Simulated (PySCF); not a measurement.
Identify the unknown among the candidates.

All candidates are C5H10O.

- 1H NMR: chemical shifts (computed TMS as zero) by class: 6.63 (1 H), 4.17 (1 H), 4.14 (1 H), 4.00 (1 H), 1.28 (6 H) ppm [GIAO PBE0/pcSseg-1]
- Dipole: 1.05 D [PBE0/pcSseg-1]
- NMR, other nuclei: isotropic shieldings of nuclei other than C and H, by class: 171 (1 O) ppm [GIAO PBE0/pcSseg-1]
- 13C NMR: chemical shifts (computed TMS as zero) by class: 158.5 (1 C), 86.5 (1 C), 70.1 (1 C), 22.9 (2 C) ppm [GIAO PBE0/pcSseg-1]
- Rotational structure: rotational constants A, B, C: 6.378, 2.418, 2.023 GHz [GFN2-xTB]

The electronic properties come from PySCF, for the isolated species, density fitting. Levels stand in brackets. Geometry: GFN2-xTB, one conformer, isolated molecule. Each NMR value is the plain mean over a class of atoms that symmetry, rotation or inversion makes alike.

Task: Which candidate is it?
A. `C=C(CC)CO`
B. `C[C@H](O)C1CC1`
C. `CCCCC=O`
D. `C=COC(C)C`

Result: D. It is `C=COC(C)C`. Numbering: `[CH2:1]=[CH:2][O:3][CH:4]([CH3:5])[CH3:6]`. Its formula, C5H10O, gives 1 degree of unsaturation: 0 rings and 1 π bond in the structure found. 5 carbons fall into 4 classes; from least to most shielded: vinylic carbon bearing oxygen [C2] (158.5 ppm), terminal =CH2 carbon [C1] (86.5 ppm), sp3 carbon bound to oxygen [C4] (70.1 ppm), methyl carbon [C5/C6] (22.9 ppm, 2 C, up to 4.6 ppm apart in this geometry). Hydrogen classes from least to most shielded: 1 H on a vinylic carbon bearing oxygen, C2 (6.63 ppm), 1 H on an sp3 carbon bound to oxygen, C4 (4.17 ppm), 1 H on a terminal =CH2 carbon, C1 (4.14 ppm), 1 H on a terminal =CH2 carbon, C1 (4.00 ppm), 6 H on 2 methyl carbons, C5/C6 (1.28 ppm, a mean of values up to 1.3 ppm apart in this geometry). The other shieldings belong to: 171 ppm, ether oxygen [O3]. The optimised geometry has point group C1 and is an asymmetric top.

The others, at the same levels:
- `C[C@H](O)C1CC1` fails: it has 5 carbon classes against 4; its computed 13C shifts are 78.4 (1 C), 27.2 (1 C), 23.4 (1 C), 5.9 (1 C), 5.6 (1 C) ppm, 1H shifts are 2.64 (1 H), 1.30 (3 H), 0.52 (1 H), 0.50 (1 H), 0.50 (1 H), 0.35 (1 H), 0.08 (1 H), -0.06 (1 H) ppm and rotational constant A is 6.061 GHz (against 6.378 GHz).
- `C=C(CC)CO` fails: it has 5 carbon classes against 4; its computed 13C shifts are 164.1 (1 C), 112.4 (1 C), 68.5 (1 C), 31.3 (1 C), 19.0 (1 C) ppm, 1H shifts are 5.43 (1 H), 5.30 (1 H), 4.40 (2 H), 1.99 (2 H), 1.09 (3 H), 0.10 (1 H) ppm and rotational constant A is 5.868 GHz (against 6.378 GHz).
- `CCCCC=O` fails: it has 5 carbon classes against 4; its computed 13C shifts are 206.0 (1 C), 51.7 (1 C), 28.3 (1 C), 27.2 (1 C), 17.1 (1 C) ppm, 1H shifts are 10.22 (1 H), 2.39 (2 H), 1.49 (2 H), 1.20 (2 H), 1.10 (3 H) ppm and rotational constant A is 10.347 GHz (against 6.378 GHz).

Each candidate is one conformer, not necessarily the lowest. Dipoles, sizes and rotational constants follow the conformer. The torsions of the flexible species, by atom-mapped SMILES:
- `[CH2:1]=[CH:2][O:3][CH:4]([CH3:5])[CH3:6]`: C1–C2–O3–C4 0°, C2–O3–C4–C5 -158°
- `[CH3:1][C@H:2]([OH:3])[CH:4]1[CH2:5][CH2:6]1`: C1–C2–C4–C5 -161°, H–O3–C2–C1 -64°
- `[CH2:1]=[C:2]([CH2:3][CH3:4])[CH2:5][OH:6]`: C1–C2–C3–C4 95°, C1–C2–C5–O6 -12°, H–O6–C5–C2 -54°
- `[CH3:1][CH2:2][CH2:3][CH2:4][CH:5]=[O:6]`: C1–C2–C3–C4 180°, C2–C3–C4–C5 180°, C3–C4–C5–O6 0°

Timing: 6 timed runs behind this (inputs of 16 atoms) needed 13 to 28 s of wall time each (median 19 s), on one thread of Arm Neoverse V2 or Intel Xeon Platinum 8488C (where recorded). Some hosts were shared, so the times are rough.
